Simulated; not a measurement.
System: AlH₃ (charge 0, singlet). SMILES: [AlH3]
Geometry: optimised at B3LYP-D3(BJ)/def2-TZVP.

Computed values are from the program. Cores are frozen in the correlated levels unless marked. Open shells are spin-unrestricted. No spin-orbit coupling. No relativistic terms. Basis-set limits of correlation are two-point, X^-3; Hartree-Fock from the larger set (for Q and 5 zeta extrapolated as (X+1)exp(-9√X)).

```
Quantity                                                                                                              Result
-------------------------------------------------------------------  -------------------------------------------------------
atomisation energy De                                                   894.5 kJ/mol at CCSD(T)/CBS(cc-pV(Q+d)Z,cc-pV(5+d)Z)
vertical ionisation energy (to the doublet)                                 11.47 eV at CCSD(T)/CBS(def2-TZVPPD,def2-QZVPPD)
vertical electron affinity (to the doublet; negative means unbound)  0.18 eV at CCSD(T)/CBS(aug-cc-pV(T+d)Z,aug-cc-pV(Q+d)Z)
total energy                                                            -243.7758 Eh at CCSD(T)/CBS(cc-pV(Q+d)Z,cc-pV(5+d)Z)
dipole moment                                                                              0.00 D at CCSD(T)/aug-cc-pV(D+d)Z
T1 diagnostic                                                                                      0.008 at CCSD/cc-pV(5+d)Z
```
